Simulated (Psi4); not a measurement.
**CH5AlN− (SMILES C=[N][AlH3-]): B2PLYP/def2-SVPD (density fitting for correlation)**

What is the energy change on altering one bond length of CH5AlN− at B2PLYP/def2-SVPD (density fitting for correlation)? 

The results are computed with Psi4 1.11.

2 further runs of the same task are left out: 2 set aside as unsound or not needed.

### 1 Starting point

The species is CH5AlN− (8 atoms), meant as a singlet with charge -1. SMILES: `C=[N][AlH3-]`. Geometry: a GFN2-xTB relaxation, a rough one for these elements and not checked as a minimum.

Bond lengths: C1–N2 1.233 Å, N2–Al3 1.838 Å, C1–H4 1.113 Å, C1–H5 1.113 Å, Al3–H6 1.618 Å, Al3–H7 1.618 Å, Al3–H8 1.618 Å. Angles: C1–N2–Al3 176.8°, N2–C1–H4 124.2°, N2–C1–H5 123.8°, N2–Al3–H6 107.6°, N2–Al3–H7 110.5°, N2–Al3–H8 107.7°, H4–C1–H5 112.0°, H6–Al3–H7 110.1°, H6–Al3–H8 110.8°, H7–Al3–H8 110.1°.

### 2 The energy at B2PLYP/def2-SVPD (density fitting for correlation)

File input.json:

```json
{
  "schema_name": "qcschema_input",
  "schema_version": 1,
  "molecule": {
    "schema_name": "qcschema_molecule",
    "schema_version": 2,
    "symbols": ["C", "N", "Al", "H", "H", "H", "H", "H"],
    "geometry": [-1.51516351, 1.77864802, -2.27851838, -0.3953685, 0.57283268, -0.62990241, 1.18000168, -1.38571727, 1.76719628, -2.65449829, 0.90370483, -3.81509248, -1.50301257, 3.87894633, -2.40288125, 0.01878388, -0.62391198, 4.4918412, 0.69645856, -4.35449591, 1.21344984, 4.17281764, -0.7700067, 1.6538883],
    "molecular_charge": -1,
    "molecular_multiplicity": 1,
    "fix_symmetry": "c1",
    "fix_com": true,
    "fix_orientation": true
  },
  "driver": "energy",
  "model": {
    "method": "b2plyp",
    "basis": "def2-SVPD"
  },
  "keywords": {
    "reference": "rks",
    "puream": true,
    "e_convergence": 1e-09,
    "d_convergence": 1e-08,
    "scf_type": "pk",
    "dft_radial_points": 99,
    "dft_spherical_points": 590,
    "num_frozen_docc": 7
  }
}
```

Run with:

```bash
psi4 --qcschema input.json -n 1 --memory 1600MB
```

stdout:

```text
[...]
  Running in c1 symmetry.
[...]
  Nuclear repulsion =   91.305207674744153
[...]
  Multiplicity = 1
[...]
  Nalpha       = 16
  Nbeta        = 16
[...]
    Number of basis functions: 104
[...]
   @RKS iter   1:  -337.59401220221702   -7.16970e-01   5.90271e-03 ADIIS/DIIS
[...]
   @RKS iter  11:  -337.80612105642768   -1.13687e-13   1.76283e-09 DIIS
[...]
    Orbital Energies [Eh]
    ---------------------
    Doubly Occupied:
       1A    -56.812823     2A    -14.629399     3A    -10.505636
       4A     -4.207094     5A     -2.665432     6A     -2.664286
       7A     -2.663794     8A     -0.816139     9A     -0.507897
      10A     -0.358443    11A     -0.354759    12A     -0.220846
      13A     -0.215475    14A     -0.141648    15A     -0.129086
      16A     -0.078934
[...]
  @RKS Final Energy:  -337.80612105642768
   => Energetics <=
    Nuclear Repulsion Energy =             91.3052076747441532
    One-Electron Energy =                -652.9602582235671662
    Two-Electron Energy =                 239.6320731554044414
    DFT Exchange-Correlation Energy =     -15.7831436630090867
    Empirical Dispersion Energy =           0.0000000000000000
    VV10 Nonlocal Energy =                  0.0000000000000000
    Total Energy =                       -337.8061210564276848
[...]
 Multipole Moments:
 ------------------------------------------------------------------------------------
     Multipole            Electronic (a.u.)      Nuclear  (a.u.)        Total (a.u.)
 ------------------------------------------------------------------------------------
 L = 1.  Multiply by 2.5417464519 to convert [e a0] to [Debye]
 Dipole X            :         -5.2459538            4.2120105           -1.0339433
 Dipole Y            :          5.4965211           -4.2983711            1.1981500
 Dipole Z            :         -7.5784023            6.0343301           -1.5440722
 Magnitude           :                                                    2.2110543
[...]
```

The result, in JSON:

```text
{
 "driver": "energy",
 "model": {
  "method": "b2plyp",
  "basis": "def2-SVPD"
 },
 "success": true,
 "return_result": -337.94315659410785,
 "properties": {
  "calcinfo_nbasis": 104,
  "calcinfo_nmo": 104,
  "calcinfo_nalpha": 16,
  "calcinfo_nbeta": 16,
  "calcinfo_natom": 8,
  "nuclear_repulsion_energy": 91.30520767474415,
  "return_energy": -337.94315659410785,
  "scf_one_electron_energy": -652.9602582235672,
  "scf_two_electron_energy": 239.63207315540444,
  "scf_xc_energy": -15.783143663009087,
  "scf_dipole_moment": [-1.0339432732823646, 1.1981500219244525, -1.5440722461178877],
  "scf_total_energy": -337.8061210564277,
  "scf_iterations": 11
 }
}
```

Run time: 14 s. Hardware: 1 thread of AMD EPYC 9R45 (Zen 5), shared host; peak memory 0.7 GiB.

### 3 The distorted shape

File run.py:

```python
import psi4

psi4.set_memory('1600 MB')
psi4.set_num_threads(1)
psi4.set_output_file('run.log', False)

mol = psi4.geometry("""
-1 1
C     -0.494537     0.739650    -1.926669
N      0.098033     0.101560    -1.054259
Al     0.931683    -0.934860     0.214231
H     -1.097447     0.276650    -2.739789
H     -0.488107     1.851080    -1.992479
H      0.009940    -0.330160     2.376980
H      0.675803    -2.505870    -0.078799
H      2.515413    -0.609040     0.154271
symmetry c1
""")

psi4.set_options({
    'basis': 'def2-SVPD',
    'puream': True,
    'e_convergence': 1e-09,
    'd_convergence': 1e-08,
    'scf_type': 'pk',
    'dft_radial_points': 99,
    'dft_spherical_points': 590,
    'num_frozen_docc': 7,
})

e_tot, wfn = psi4.energy("b2plyp", return_wfn=True)
print(f'total energy {e_tot:.8f} hartree = {e_tot * 27.211386:.5f} eV')
```

Run with:

```bash
python run.py
```

run.log:

```text
[...]
  Running in c1 symmetry.
[...]
  Nuclear repulsion =   89.420069326532939
[...]
  Multiplicity = 1
[...]
  Nalpha       = 16
  Nbeta        = 16
[...]
    Number of basis functions: 104
[...]
   @RKS iter   1:  -337.55335095400113   -7.81423e-01   5.83565e-03 ADIIS/DIIS
[...]
   @RKS iter  12:  -337.75779057517036   -1.95541e-11   3.52245e-09 DIIS
[...]
    Orbital Energies [Eh]
    ---------------------
    Doubly Occupied:
       1A    -56.870817     2A    -14.647716     3A    -10.523117
       4A     -4.260171     5A     -2.718715     6A     -2.717568
       7A     -2.716243     8A     -0.833344     9A     -0.523918
      10A     -0.376122    11A     -0.369969    12A     -0.234923
      13A     -0.225110    14A     -0.162533    15A     -0.104225
      16A     -0.081187
[...]
  @RKS Final Energy:  -337.75779057517036
   => Energetics <=
    Nuclear Repulsion Energy =             89.4200693265329392
    One-Electron Energy =                -648.3389779291549075
    Two-Electron Energy =                 236.8964304611118621
    DFT Exchange-Correlation Energy =     -15.7353124336602352
    Empirical Dispersion Energy =           0.0000000000000000
    VV10 Nonlocal Energy =                  0.0000000000000000
    Total Energy =                       -337.7577905751703042
[...]
 Multipole Moments:
 ------------------------------------------------------------------------------------
     Multipole            Electronic (a.u.)      Nuclear  (a.u.)        Total (a.u.)
 ------------------------------------------------------------------------------------
 L = 1.  Multiply by 2.5417464519 to convert [e a0] to [Debye]
 Dipole X            :          0.3071043           -0.7875240           -0.4804198
 Dipole Y            :          0.1067834            0.6841668            0.7909503
 Dipole Z            :         -2.3834391           -0.1054685           -2.4889076
 Magnitude           :                                                    2.6553844
[...]
```

On the terminal:

```text
total energy -337.89545201 hartree = -9194.60357 eV
```

Wall time 18 s (1 thread of AMD EPYC 9R45 (Zen 5), shared host); peak memory 0.68 GiB.

### 4 What came out

At B2PLYP/def2-SVPD (density fitting for correlation), 7 core orbitals frozen:

| quantity | value |
| --- | --- |
| first shape: total energy | -337.94316 Eh |
| first shape: HOMO energy (SCF part's orbitals) | -2.15 eV |
| first shape: LUMO energy (SCF part's orbitals) | 4.63 eV |
| first shape: HOMO–LUMO gap (to an unbound level, set by the basis) | 6.78 eV |
| distorted shape: total energy | -337.89545 Eh |
| distorted shape: HOMO energy (SCF part's orbitals) | -2.21 eV |
| distorted shape: LUMO energy (SCF part's orbitals) | 4.58 eV |
| distorted shape: HOMO–LUMO gap (to an unbound level, set by the basis) | 6.79 eV |
| energy change with the Al3–H6 bond stretched from 1.618 to 2.427 Å | 1.298 eV |

What this shows: With the Al3–H6 bond stretched from 1.618 to 2.427 Å the energy rises by 1.30 eV (125 kJ/mol). The first shape isn't relaxed at this level, so the change isn't measured from a minimum.
